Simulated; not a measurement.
A set of cells, compared by their volume per atom.

Cell A: HC (P-1), 16 atoms in the cell; this is a structure built by hand that this text hasn't matched to a measured one, k-point mesh 6×6×6 on the run's own vectors.
```xyz
16
Lattice="5.5617 -1.0506 0.1618 -1.2493 5.3935 -0.0153 -0.2084 -0.0329 5.3829" Properties=species:S:1:pos:R:3 pbc="T T T"
C     -0.5431     4.3566     4.0434
C      0.7662     4.6793     4.0841
C      1.1392     3.1582     4.0910
C     -0.1701     2.8355     4.0498
H      4.0868     3.8643     4.1770
H      2.5763     0.2160     4.1161
H      2.0710     2.6000     4.1190
H     -0.7310     1.9053     4.0331
C      4.6471    -0.0465     1.4859
C      3.3378    -0.3692     1.4452
C      2.9648     1.1519     1.4384
C      4.2741     1.4745     1.4795
H      0.0172     0.4458     1.3523
H      1.5277     4.0941     1.4132
H      2.0330     1.7100     1.4103
H      4.8350     2.4047     1.4962
```

Cell B: HC (P2₁/c), 32 atoms in the cell; this is a structure built by hand that this text hasn't matched to a measured one, k-point mesh 7×5×4 on the run's own vectors.
```xyz
32
Lattice="0.0000 -5.1192 0.0000 -6.2763 0.0000 -0.2428 0.8853 0.0000 -9.2953" Properties=species:S:1:pos:R:3 pbc="T T T"
C     -4.9528    -0.4446    -3.3144
C     -4.7105    -4.2642    -3.0407
C     -4.0191    -4.6752    -1.6977
C     -4.2616    -0.8556    -1.9714
H     -5.3933    -0.9892    -4.1462
H     -4.8868    -3.3210    -3.5481
H     -3.5783    -4.1306    -0.8661
H     -4.0853    -1.7989    -1.4641
C     -0.4382    -4.6746    -6.2237
C     -0.6805    -0.8550    -6.4974
C     -1.3719    -0.4440    -7.8404
C     -1.1295    -4.2636    -7.5667
H      0.0022    -4.1300    -5.3919
H     -0.5043    -1.7982    -5.9901
H     -1.8127    -0.9886    -8.6721
H     -1.3058    -3.3204    -8.0741
C     -0.8809    -3.0042    -1.5761
C     -1.1232    -1.7046    -1.8498
C     -1.8146    -2.1156    -3.1928
C     -1.5721    -3.4152    -2.9191
H     -0.4404    -3.5488    -0.7443
H     -0.9469    -0.7614    -1.3424
H     -2.2553    -1.5710    -4.0244
H     -1.7484    -4.3585    -3.4264
C     -4.5101    -2.1150    -7.9621
C     -4.2679    -3.4146    -7.6884
C     -3.5764    -3.0036    -6.3454
C     -3.8189    -1.7040    -6.6191
H     -4.9506    -1.5704    -8.7939
H     -4.4441    -4.3578    -8.1958
H     -3.1357    -3.5482    -5.5137
H     -3.6426    -0.7607    -6.1118
```

Cell C: HC (Pbca), 32 atoms in the cell; this is a structure built by hand that this text hasn't matched to a measured one, k-point mesh 5×5×5 on the run's own vectors.
```yaml
crystal:
  lattice:
    - [-6.69064, 0.00000, 0.00000]
    - [0.00000, 0.00000, -6.82571]
    - [0.00000, -6.75029, 0.00000]
  atoms:
    - { symbol: C, position: [0.00441, 0.11073, 0.10521] }
    - { symbol: C, position: [0.84681, 0.98496, 0.98758] }
    - { symbol: C, position: [0.99559, 0.88927, 0.89479] }
    - { symbol: C, position: [0.15319, 0.01504, 0.01242] }
    - { symbol: H, position: [0.99583, 0.22590, 0.21619] }
    - { symbol: H, position: [0.68459, 0.97952, 0.98435] }
    - { symbol: H, position: [0.00417, 0.77410, 0.78381] }
    - { symbol: H, position: [0.31541, 0.02048, 0.01565] }
    - { symbol: C, position: [0.99559, 0.38927, 0.60521] }
    - { symbol: C, position: [0.15319, 0.51504, 0.48758] }
    - { symbol: C, position: [0.00441, 0.61073, 0.39479] }
    - { symbol: C, position: [0.84681, 0.48496, 0.51242] }
    - { symbol: H, position: [0.00417, 0.27410, 0.71619] }
    - { symbol: H, position: [0.31541, 0.52048, 0.48435] }
    - { symbol: H, position: [0.99583, 0.72590, 0.28381] }
    - { symbol: H, position: [0.68459, 0.47952, 0.51565] }
    - { symbol: C, position: [0.50441, 0.88927, 0.39479] }
    - { symbol: C, position: [0.34681, 0.01504, 0.51242] }
    - { symbol: C, position: [0.49559, 0.11073, 0.60521] }
    - { symbol: C, position: [0.65319, 0.98496, 0.48758] }
    - { symbol: H, position: [0.49583, 0.77410, 0.28381] }
    - { symbol: H, position: [0.18459, 0.02048, 0.51565] }
    - { symbol: H, position: [0.50417, 0.22590, 0.71619] }
    - { symbol: H, position: [0.81541, 0.97952, 0.48435] }
    - { symbol: C, position: [0.49559, 0.61073, 0.89479] }
    - { symbol: C, position: [0.65319, 0.48496, 0.01242] }
    - { symbol: C, position: [0.50441, 0.38927, 0.10521] }
    - { symbol: C, position: [0.34681, 0.51504, 0.98758] }
    - { symbol: H, position: [0.50417, 0.72590, 0.78381] }
    - { symbol: H, position: [0.81541, 0.47952, 0.01565] }
    - { symbol: H, position: [0.49583, 0.27410, 0.21619] }
    - { symbol: H, position: [0.18459, 0.52048, 0.98435] }
```

Cell D: HC (Pccn), 32 atoms in the cell; this is a structure built by hand that this text hasn't matched to a measured one, k-point mesh 5×5×5 on the run's own vectors.
```yaml
crystal:
  lattice:
    - [-6.76020, 0.00000, 0.00000]
    - [0.00000, 0.00000, -6.25766]
    - [0.00000, -7.30567, 0.00000]
  atoms:
    - { symbol: C, position: [0.14842, 0.53823, 0.01178] }
    - { symbol: C, position: [0.98442, 0.40803, 0.11722] }
    - { symbol: C, position: [0.85158, 0.46177, 0.98822] }
    - { symbol: C, position: [0.01558, 0.59197, 0.88278] }
    - { symbol: H, position: [0.30512, 0.56810, 0.03352] }
    - { symbol: H, position: [0.98023, 0.31562, 0.24319] }
    - { symbol: H, position: [0.69488, 0.43190, 0.96648] }
    - { symbol: H, position: [0.01977, 0.68438, 0.75681] }
    - { symbol: C, position: [0.85158, 0.96177, 0.51178] }
    - { symbol: C, position: [0.01558, 0.09197, 0.61722] }
    - { symbol: C, position: [0.14842, 0.03823, 0.48822] }
    - { symbol: C, position: [0.98442, 0.90803, 0.38278] }
    - { symbol: H, position: [0.69488, 0.93190, 0.53352] }
    - { symbol: H, position: [0.01977, 0.18438, 0.74319] }
    - { symbol: H, position: [0.30512, 0.06810, 0.46648] }
    - { symbol: H, position: [0.98023, 0.81562, 0.25681] }
    - { symbol: C, position: [0.64842, 0.46177, 0.51178] }
    - { symbol: C, position: [0.48442, 0.59197, 0.61722] }
    - { symbol: C, position: [0.35158, 0.53823, 0.48822] }
    - { symbol: C, position: [0.51558, 0.40803, 0.38278] }
    - { symbol: H, position: [0.80512, 0.43190, 0.53352] }
    - { symbol: H, position: [0.48023, 0.68438, 0.74319] }
    - { symbol: H, position: [0.19488, 0.56810, 0.46648] }
    - { symbol: H, position: [0.51977, 0.31562, 0.25681] }
    - { symbol: C, position: [0.35158, 0.03823, 0.01178] }
    - { symbol: C, position: [0.51558, 0.90803, 0.11722] }
    - { symbol: C, position: [0.64842, 0.96177, 0.98822] }
    - { symbol: C, position: [0.48442, 0.09197, 0.88278] }
    - { symbol: H, position: [0.19488, 0.06810, 0.03352] }
    - { symbol: H, position: [0.51977, 0.81562, 0.24319] }
    - { symbol: H, position: [0.80512, 0.93190, 0.96648] }
    - { symbol: H, position: [0.48023, 0.18438, 0.75681] }
```

Computed with an electronic-structure code (plane waves, PAW), the program's default PAW set. Each column's cells are at rest at that level. No structure search was made; lower ones may exist. Larger cells are relaxed from a start prepared with the learned potential CHGNet, on a coarser mesh till forces fall under 0.03 eV/Å, which some starts already meet. The meshes named are those of the closing points.

Values (Å³):

```
system  PBE+D3(BJ)  r2SCAN+D4 (own geometry)
------  ----------  ------------------------
A             9.66                      9.45
B             9.37                      9.06
C             9.63                      9.21
D             9.66                      9.24
```

With PBE+D3(BJ) the value is lowest for B and highest for A and D. With r2SCAN+D4 (own geometry) the value is lowest for B and highest for A.

The program is an electronic-structure code.
